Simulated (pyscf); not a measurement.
Optimised with ωB97X-D3(BJ)/def2-SVP in PySCF.

**Question.** How much does it cost (ΔH, 298 K, ωB97M-D3(BJ)/def2-TZVP) to split cyclobutene (SMILES C1=CCC1) at its C–H bond into cyclic C₄H₅ (SMILES [C]1=CCC1) [doublet] + H•?

**Answer.** C–H to cyclic C₄H₅ (SMILES [C]1=CCC1) [doublet] + H•: 4.86 eV. The 7 functionals that were run give +4.61 (r²SCAN) to +4.86 eV (ωB97M-D3(BJ)). The radicals are drawn with the spin at the cut bond; how far it spreads was not checked. cyclobutene lies 0.46 eV over its isomer H₂C=CH–CH=CH₂, and others may lie lower still (electronic energy, ωB97M-D3(BJ)). cyclic C₄H₅ (SMILES [C]1=CCC1) [doublet] lies 0.90 eV over its isomer •HC=C=CH–CH₃, and others may lie lower still (electronic energy, ωB97M-D3(BJ)).
